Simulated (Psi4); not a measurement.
# doublet C2H2S− at 6 levels

We compute a comparison of 6 runs (UHF/STO-3G, UHF/3-21G, UB3LYP/6-31G*, UHSE06/def2-SVPD, UTPSSh/def2-SVPD) of doublet C2H2S−. 

Program for the calculation: Psi4 1.11.

1 further run of the same task is left out (set aside as unsound or not needed).

## Step 1: The system as given

C2H2S−: 5 atoms, total charge -1, spin state doublet. SMILES of the parent species: `C#CS`. Geometry: relaxed at PBE0-D4/def2-TZVP. That shape belongs to the parent species and isn't relaxed for this state.

Bond lengths: C1–C2 1.204 Å, C2–S3 1.679 Å, C1–H4 1.064 Å, S3–H5 1.346 Å. Angles: C1–C2–S3 175.2°, C2–C1–H4 179.3°, C2–S3–H5 96.7°.

## Step 2: Energy and gradient at UHF/STO-3G (run 1)

Contents of job.dat:

```
memory 1.6 GB

molecule {
  -1 2
  C     -1.196800    -0.342000     0.001900
  C      0.000700    -0.223700     0.026100
  S      1.678900    -0.197600     0.083400
  H     -2.256800    -0.433400    -0.021800
  H      1.823900     1.123100    -0.131000
  symmetry c1
}

set basis STO-3G
set reference uhf
set puream true
set e_convergence 1e-09
set d_convergence 1e-08
set scf_type pk
set maxiter 100

E, wfn = gradient('hf', return_wfn=True)
```

On the command line:

```console
psi4 -i job.dat -o job.out -n 1
```

job.out:

```text
[...]
  Running in c1 symmetry.
[...]
  Nuclear repulsion =   78.999381575899974
[...]
  Multiplicity = 2
[...]
  Nalpha       = 16
  Nbeta        = 15
[...]
    Number of basis functions: 21
[...]
   @UHF iter   1:  -468.65544106993730   -1.35771e+00   1.02057e-02 DIIS/ADIIS
[...]
   @UHF iter  20:  -468.70238958859619   -4.54747e-13   4.51987e-09 DIIS
[...]
   @S^2 Observed:                7.828926670E-01
[...]
    Orbital Energies [Eh]
    ---------------------
    Alpha Occupied:
       1A    -90.470870     2A    -10.535220     3A    -10.521403
       4A     -8.377749     5A     -6.011980     6A     -6.006683
       7A     -6.005937     8A     -0.679527     9A     -0.557779
      10A     -0.345275    11A     -0.246773    12A     -0.167819
      13A     -0.083337    14A     -0.058376    15A      0.056462
      16A      0.311362
    Alpha Virtual:
      17A      0.738033    18A      0.777767    19A      0.794479
      20A      1.005467    21A      1.827105
[...]
  @UHF Final Energy:  -468.70238958859619
   => Energetics <=
    Nuclear Repulsion Energy =             78.9993815758999745
    One-Electron Energy =                -816.0016948304239577
    Two-Electron Energy =                 268.2999236659277926
    Total Energy =                       -468.7023895885961906
  UHF NO Occupations:
  HONO-2 :   14  A 1.9945529
  HONO-1 :   15  A 1.9932364
[...]
 Multipole Moments:
 ------------------------------------------------------------------------------------
     Multipole            Electronic (a.u.)      Nuclear  (a.u.)        Total (a.u.)
 ------------------------------------------------------------------------------------
 L = 1.  Multiply by 2.5417464519 to convert [e a0] to [Debye]
 Dipole X            :          2.9942179           -1.6366175            1.3576003
 Dipole Y            :         -1.1191193            1.0482953           -0.0708241
 Dipole Z            :          0.2960511           -0.2344416            0.0616095
 Magnitude           :                                                    1.3608418
[...]
  -Total Gradient:
     Atom            X                  Y                   Z
    ------   -----------------  -----------------  -----------------
       1        0.095964833204     0.021139065081     0.000003127132
       2       -0.076473840120    -0.042414656943     0.004252881557
       3        0.006423547794     0.048984239629    -0.007915219976
       4       -0.013198822869     0.007821117690    -0.001786746595
       5       -0.012715718004    -0.035529765457     0.005445957882
[...]
```

Wall time 3.9 s (1 thread of AMD EPYC 7R43 (Zen 3), shared host); peak memory 0.17 GiB.

## Step 3: A single-point energy at UHF/3-21G (run 2)

Contents of job.py:

```python
import psi4

psi4.set_memory(1600000000)
psi4.set_num_threads(1)
psi4.set_output_file('output.dat', False)

geom = psi4.geometry("""
-1 2
C     -1.196800    -0.342000     0.001900
C      0.000700    -0.223700     0.026100
S      1.678900    -0.197600     0.083400
H     -2.256800    -0.433400    -0.021800
H      1.823900     1.123100    -0.131000
symmetry c1
no_reorient
no_com
""")

psi4.set_options(dict(reference='uhf', puream=True, e_convergence=1e-09, d_convergence=1e-08, scf_type='pk', maxiter=100))

energy_value, wavefunction = psi4.energy('scf/3-21G', return_wfn=True)
psi4.oeprop(wavefunction, 'MULLIKEN_CHARGES', 'QUADRUPOLE', 'DIPOLE', title='SCF')
print(f'scf/3-21G energy: {energy_value:.10f} Eh')
for k, v in sorted(psi4.core.scalar_variables().items()):
    print(f'{k:45s} {v:18.10f}')
```

On the command line:

```console
python job.py
```

output.dat, shortened:

```text
[...]
  Running in c1 symmetry.
[...]
  Nuclear repulsion =   78.999381575899974
[...]
  Multiplicity = 2
[...]
  Nalpha       = 16
  Nbeta        = 15
[...]
    Number of basis functions: 35
[...]
   @UHF iter   1:  -471.69274092216966   -3.25655e-01   1.12251e-02 DIIS/ADIIS
[...]
   @UHF iter  25:  -471.80999642706558   -1.25056e-12   7.95544e-09 DIIS
[...]
   @S^2 Observed:                8.093579237E-01
[...]
  @UHF Final Energy:  -471.80999642706558
   => Energetics <=
    Nuclear Repulsion Energy =             78.9993815758999745
    One-Electron Energy =                -813.6585612559596257
    Two-Electron Energy =                 262.8491832529940666
    Total Energy =                       -471.8099964270655846
  UHF NO Occupations:
  HONO-2 :   14  A 1.9950430
  HONO-1 :   15  A 1.9791671
[...]
 Multipole Moments:
 ------------------------------------------------------------------------------------
     Multipole            Electronic (a.u.)      Nuclear  (a.u.)        Total (a.u.)
 ------------------------------------------------------------------------------------
 L = 1.  Multiply by 2.5417464519 to convert [e a0] to [Debye]
 Dipole X            :        -38.1401881           36.3827081           -1.7574800
 Dipole Y            :         11.3149886          -11.0853224            0.2296662
 Dipole Z            :         -2.6321280            2.5503744           -0.0817537
 Magnitude           :                                                    1.7743072
 L = 2.  Multiply by 1.3450342976 to convert [e a0^2] to [Debye ang]
 Quadrupole XX       :       -249.9268667          221.8096397          -28.1172270
 Quadrupole XY       :         -0.5804215            0.6192335            0.0388120
[...]
  Mulliken Charges: (a.u.)
   Center  Symbol    Alpha    Beta     Spin     Total
       1     C     3.65921  3.03687  0.62234 -0.69608
       2     C     3.01908  3.33708 -0.31800 -0.35616
       3     S     8.04211  7.88678  0.15532  0.07111
       4     H     0.36428  0.41744 -0.05316  0.21829
       5     H     0.91532  0.32184  0.59349 -0.23716
   Total alpha = 16.00000, Total beta = 15.00000, Total charge = -1.00000
```

On the terminal:

```text
scf/3-21G energy: -471.8099964271 Eh
CURRENT ENERGY                                   -471.8099964271
CURRENT REFERENCE ENERGY                         -471.8099964271
DD SOLVATION ENERGY                                 0.0000000000
HF KINETIC ENERGY                                 471.7775629821
HF POTENTIAL ENERGY                              -943.5875594092
HF TOTAL ENERGY                                  -471.8099964271
HF VIRIAL RATIO                                     2.0000687473
NUCLEAR REPULSION ENERGY                           78.9993815759
ONE-ELECTRON ENERGY                              -813.6585612560
PCM POLARIZATION ENERGY                             0.0000000000
PE ENERGY                                           0.0000000000
SCF ITERATION ENERGY                             -471.8099964271
SCF ITERATIONS                                     25.0000000000
SCF TOTAL ENERGY                                 -471.8099964271
TWO-ELECTRON ENERGY                               262.8491832530
```

Run time: 3.3 s. Hardware: 1 thread of AMD EPYC 7R43 (Zen 3), shared host; peak memory 0.17 GiB.

## Step 4: The energy at UB3LYP/6-31G(d) (spherical functions) (run 3)

Contents of calc.py:

```python
import psi4

psi4.set_memory(1600000000)
psi4.set_num_threads(1)
psi4.core.set_output_file('output.dat', False)

molecule = psi4.geometry("""
-1 2
C     -1.196800    -0.342000     0.001900
C      0.000700    -0.223700     0.026100
S      1.678900    -0.197600     0.083400
H     -2.256800    -0.433400    -0.021800
H      1.823900     1.123100    -0.131000
units angstrom
symmetry c1
""")

psi4.set_options({
    'basis': '6-31G*',
    'reference': 'uks',
    'puream': True,
    'e_convergence': 1e-09,
    'd_convergence': 1e-08,
    'scf_type': 'pk',
    'dft_radial_points': 99,
    'dft_spherical_points': 590,
    'maxiter': 100,
})

e_tot, wfn = psi4.energy('b3lyp', return_wfn=True)
print(f'total energy {e_tot:.8f} hartree = {e_tot * 27.211386:.5f} eV')
```

On the command line:

```console
python calc.py
```

output.dat:

```text
[...]
  Running in c1 symmetry.
[...]
  Nuclear repulsion =   78.999381575899974
[...]
  Multiplicity = 2
[...]
  Nalpha       = 16
  Nbeta        = 15
[...]
    Number of basis functions: 50
[...]
   @UKS iter   1:  -474.99347389565258    1.75143e-01   1.61356e-02 ADIIS/DIIS
[...]
   @UKS iter  17:  -475.42459494810743   -3.97904e-13   5.63439e-09 DIIS
[...]
   @S^2 Observed:                7.547988388E-01
[...]
    Orbital Energies [Eh]
    ---------------------
    Alpha Occupied:
       1A    -88.638220     2A     -9.957620     3A     -9.929214
       4A     -7.711271     5A     -5.674897     6A     -5.672017
       7A     -5.667275     8A     -0.562037     9A     -0.477167
      10A     -0.313006    11A     -0.237905    12A     -0.156362
      13A     -0.100317    14A     -0.050558    15A      0.001099
      16A      0.173908
    Alpha Virtual:
      17A      0.282495    18A      0.288498    19A      0.293177
      20A      0.322689    21A      0.456303    22A      0.546217
      23A      0.567738    24A      0.571520    25A      0.669394
[...]
  @UKS Final Energy:  -475.42459494810743
   => Energetics <=
    Nuclear Repulsion Energy =             78.9993815758999745
    One-Electron Energy =                -817.2125751349976781
    Two-Electron Energy =                 293.0779805194012511
    DFT Exchange-Correlation Energy =     -30.2893819084109914
    Empirical Dispersion Energy =           0.0000000000000000
    VV10 Nonlocal Energy =                  0.0000000000000000
    Total Energy =                       -475.4245949481074263
[...]
 Multipole Moments:
 ------------------------------------------------------------------------------------
     Multipole            Electronic (a.u.)      Nuclear  (a.u.)        Total (a.u.)
 ------------------------------------------------------------------------------------
 L = 1.  Multiply by 2.5417464519 to convert [e a0] to [Debye]
 Dipole X            :          1.4620723           -1.6366175           -0.1745453
 Dipole Y            :         -1.0602535            1.0482953           -0.0119582
 Dipole Z            :          0.2300104           -0.2344416           -0.0044312
 Magnitude           :                                                    0.1750106
[...]
```

Standard output:

```text
total energy -475.42459495 hartree = -12936.96217 eV
```

Run time: 26 s. Hardware: 1 thread of AMD EPYC 7R43 (Zen 3), shared host; peak memory 0.57 GiB.

Runs 4 to 5 aren't shown in full; the table further down has their settings and results.

## Step 5: Energy and forces at UTPSSh/def2-SVPD (run 6)

Contents of calc.inp:

```
memory 1600 MB

molecule {
  -1 2
  C     -1.196800    -0.342000     0.001900
  C      0.000700    -0.223700     0.026100
  S      1.678900    -0.197600     0.083400
  H     -2.256800    -0.433400    -0.021800
  H      1.823900     1.123100    -0.131000
  symmetry c1
}

set reference uks
set puream true
set e_convergence 1e-09
set d_convergence 1e-08
set scf_type pk
set dft_radial_points 99
set dft_spherical_points 590
set maxiter 100

energy_value, wavefunction = gradient('tpssh/def2-SVPD', return_wfn=True)
oeprop(wavefunction, 'LOWDIN_CHARGES', 'QUADRUPOLE', 'WIBERG_LOWDIN_INDICES')
```

On the command line:

```console
psi4 calc.inp calc.out -n 1
```

calc.out, shortened:

```text
[...]
  Running in c1 symmetry.
[...]
  Nuclear repulsion =   78.999381575899974
[...]
  Multiplicity = 2
[...]
  Nalpha       = 16
  Nbeta        = 15
[...]
    Number of basis functions: 83
[...]
   @UKS iter   1:  -474.79574365107715    2.47593e-01   1.05769e-02 ADIIS/DIIS
[...]
   @UKS iter  17:  -475.32201908907484   -8.58336e-12   8.17613e-09 DIIS
[...]
   @S^2 Observed:                7.514794114E-01
[...]
  @UKS Final Energy:  -475.32201908907484
   => Energetics <=
    Nuclear Repulsion Energy =             78.9993815758999745
    One-Electron Energy =                -815.0310278912284048
    Two-Electron Energy =                 294.4696038695074094
    DFT Exchange-Correlation Energy =     -33.7599766432538075
    Empirical Dispersion Energy =           0.0000000000000000
    VV10 Nonlocal Energy =                  0.0000000000000000
    Total Energy =                       -475.3220190890748427
[...]
  -Total Gradient:
     Atom            X                  Y                   Z
    ------   -----------------  -----------------  -----------------
       1        0.052196707198    -0.004418736646     0.002651195333
       2       -0.057813443854     0.014372268762    -0.004515473497
       3        0.014343712691     0.047104737855    -0.007307238001
       4        0.004136435154     0.001054329556    -0.000023790051
       5       -0.012862224458    -0.058113300589     0.009195470373
[...]
 Multipole Moments:
 ------------------------------------------------------------------------------------
     Multipole            Electronic (a.u.)      Nuclear  (a.u.)        Total (a.u.)
 ------------------------------------------------------------------------------------
 L = 1.  Multiply by 2.5417464519 to convert [e a0] to [Debye]
 Dipole X            :          1.0067163           -1.6366175           -0.6299013
 Dipole Y            :         -2.5143227            1.0482953           -1.4660275
 Dipole Z            :          0.4552260           -0.2344416            0.2207844
 Magnitude           :                                                    1.6108252
 L = 2.  Multiply by 1.3450342976 to convert [e a0^2] to [Debye ang]
 Quadrupole XX       :       -205.8497195          177.7755419          -28.0741776
 Quadrupole XY       :        -16.4772829           14.0058465           -2.4714364
[...]
```

Wall time 2.5 min (1 thread of AMD EPYC 7R43 (Zen 3), shared host); peak memory 1.1 GiB.

## Step 6: Overview of the runs

| run | level | task | integration grid | energy (Eh) | HOMO energy (eV) | LUMO energy (eV) | ⟨S²⟩ | wall time |
| --- | --- | --- | --- | --- | --- | --- | --- | --- |
| 1 | UHF/STO-3G | gradient | – | -468.702390 | 8.47 | 19.84 | 0.783 | 3.9 s |
| 2 | UHF/3-21G | energy | – | -471.809996 | 3.05 | 11.76 | 0.809 | 3.3 s |
| 3 | UB3LYP/6-31G* (spherical functions) | energy | 99 radial × 590 angular | -475.424595 | 4.73 | 7.05 | 0.755 | 26 s |
| 4 | UB3LYP/6-31G* (Cartesian functions) | gradient | 99 radial × 590 angular | -475.429318 | 4.73 | 7.04 | 0.755 | 28 s |
| 5 | UHSE06/def2-SVPD | gradient | 99 radial × 590 angular | -475.089514 | 3.05 | 4.00 | 0.751 | 99 s |
| 6 | UTPSSh/def2-SVPD | gradient | 99 radial × 590 angular | -475.322019 | 3.13 | 3.95 | 0.751 | 2.5 min |

## Step 7: Summary of results

| quantity | value |
| --- | --- |
| run 6: total energy | -475.32202 Eh |
| run 6: HOMO energy (highest over α and β) | 3.13 eV |
| run 6: LUMO energy (lowest over α and β) | 3.95 eV |
| run 6: ⟨S²⟩ | 0.751 |
| run 6: largest force on an atom | 3.097 eV/Å |

In words: Totals of different functionals can't be ranked against each other. In runs 1, 2, 3, 4, 5, 6 the HOMO lies above zero, so the outermost electron may be held by the basis alone. In run 1 the basis is minimal, so the values are rough. All runs together took 5.2 min, the longest 2.5 min.
